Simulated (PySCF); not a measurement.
Gas-phase reaction: NF3 + 2 SiH2F = SiF3NH2 + SiH2F2

Method: PySCF energies (xtb for GFN2) plus ideal-gas RRHO corrections (1 bar). † marks an energy on the PBE0/def2-TZVP geometry and frequencies; other levels use their own. CCSD(T) freezes the core. 6-31G* has spherical d functions here. Open shells (unrestricted): SiH2F (multiplicity 2); the rest are closed-shell singlets. GFN2 has no spin-polarisation term. SiH2F, SiF3NH2: computed as isolated molecules; such fragments, hydroxides, amides, oligomers or adducts are transient or little studied in the gas. CCSD(T) isn't extrapolated to the basis-set limit; its ΔH°(298 K) is -1474.0 kJ in def2-SVP and -1567.4 kJ in def2-TZVPP. The harmonic model lacks anharmonicity and excited electronic states, which grow with temperature; levels with a mode under 35 cm⁻¹ are left out. Internal rotation in SiF3NH2 is treated as a harmonic vibration of one conformer, which makes the entropy rough.

```
level                ΔE electronic, kJ  ΔH°(298 K), kJ  ΔS°(298 K), J/K  ΔG°(800 K), kJ
-------------------  -----------------  --------------  ---------------  --------------
CCSD(T)/def2-TZVPP†              -1598           -1567             -170           -1434
GFN2-xTB                         -1332           -1303             -163           -1174
HF/6-31G*                        -1540           -1511             -168           -1380
PBE/def2-TZVP†                   -1449           -1418             -170           -1284
PBE0/def2-QZVP†                  -1534           -1503             -170           -1370
```
ΔH° is lowest at CCSD(T)/def2-TZVPP† and highest at GFN2-xTB. No reference value is set beside these.
